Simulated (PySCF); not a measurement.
Isomers of C5H5N. Theory: PBE0-D3(BJ)/def2-SVP geometry optimisation, gas phase (PySCF). One conformer each; no zero-point energy, no entropy. No frequencies were run at this level. Point groups hold within 0.08 Å.

Problem. Rank from lowest to highest electronic energy at this level (kJ/mol).
A. `N#C[C@]12C[C@H]1C2`
B. `[CH:1]#[C:2][C:3]#[C:4][CH2:5][NH2:6]` with C4–C5–N6–H 180° and 63°

Solution. A (0.0), B (155.7).

As drawn, the lower has a three-membered ring, a C≡N group and a quaternary carbon, which the higher lacks; the higher has a C≡C bond and an N–H bond, which the lower lacks.

```csv
SMILES,E (Eh),E rel (kJ/mol),dipole (D),point group,"A, B, C (MHz)"
N#C[C@]12C[C@H]1C2,-247.73174,0.0,3.94,Cs,"8901, 2907, 2499"
C#CC#CCN,-247.67242,155.7,2.00,–,"25748, 1314, 1264"
```

Problem. How do the relative energies change in single points at CAM-B3LYP/pcSseg-2 (no added dispersion term) on the same geometries?

Solution. 
| SMILES | PBE0-D3(BJ)/def2-SVP (kJ/mol) | CAM-B3LYP/pcSseg-2 (kJ/mol) | shift |
| --- | --- | --- | --- |
| N#C[C@]12C[C@H]1C2 | 0.0 | 0.0 | 0.0 |
| C#CC#CCN | 155.7 | 102.7 | -53.0 |

Each column counts from its own lowest isomer. The order is unchanged; the largest shift is 53.0 kJ/mol.

Wall-clock times with 11 atoms in the input: PBE0-D3(BJ)/def2-SVP geometry optimisation (2 runs), 15 to 24 s each; CAM-B3LYP/pcSseg-2 NMR shielding (2 runs), 51 to 52 s each. They ran on one thread (processor not recorded). Each time covers all that its run computed.
